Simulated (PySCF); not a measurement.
**XPS shifts beside NMR shieldings**

Species: 1-chlorocyclopentene, C5H7Cl.
Z-matrix (Å and degrees, PBE0-D3(BJ)/def2-SVP geometry), rows numbered from 1:
```
Cl
C   1  1.7227
C   2  1.3363  1  125.86
C   3  1.5018  2  110.32  1  -177.03
C   4  1.5426  3  103.50  2   -13.49
C   2  1.5007  1  120.54  3  -176.89
H   3  1.0910  2  124.87  1    -0.05
H   4  1.1062  3  110.22  2   106.40
H   4  1.1021  3  112.88  2  -135.16
H   5  1.0993  4  112.88  3   145.06
H   5  1.1009  4  109.04  3   -96.01
H   6  1.1011  2  112.29  1   -47.64
H   6  1.1051  2  109.70  1    70.75
```

Binding energies: delta-SCF UKS SCAN, pcX-2 on the ionised atom, pcseg-1 elsewhere, spin-free X2C (PySCF). Shieldings: GIAO B3LYP/pcSseg-2, non-relativistic, same geometry.

```json
{"atom": "C2", "C 1s (eV)": "291.57"}
{"atom": "C3", "C 1s (eV)": "290.18"}
{"atom": "C4", "C 1s (eV)": "290.87"}
{"atom": "C5", "C 1s (eV)": "290.84"}
{"atom": "C6", "C 1s (eV)": "290.96"}
```

Q: What are the absolute isotropic shieldings of these atoms?

A: 
```
atom          environment  C 1s (eV)  isotropic shielding (ppm)
  C3     alkene CH carbon     290.18                       41.0
  C5      ring CH2 carbon     290.84                      151.3
  C4       allylic carbon     290.87                      142.7
  C6       allylic carbon     290.96                      135.9
  C2  vinylic C–Cl carbon     291.57                       25.5
```

Q: Among the listed atoms, is the one with the highest binding energy also the least shielded?

A: Yes: C2 has both (291.57 eV, 25.5 ppm).

By binding energy: C3 < C5 ≈ C4 < C6 < C2. By shielding: C2 < C3 < C6 < C4 < C5.

Geometry: PBE0-D3(BJ)/def2-SVP, one conformer, isolated molecule.

Timing: of two timed runs behind this (inputs of 13 atoms), the shorter took 46 s of wall time and the longer 54 s, on one thread (processor not recorded). Among them: B3LYP/pcSseg-2 NMR shielding, 46 s.
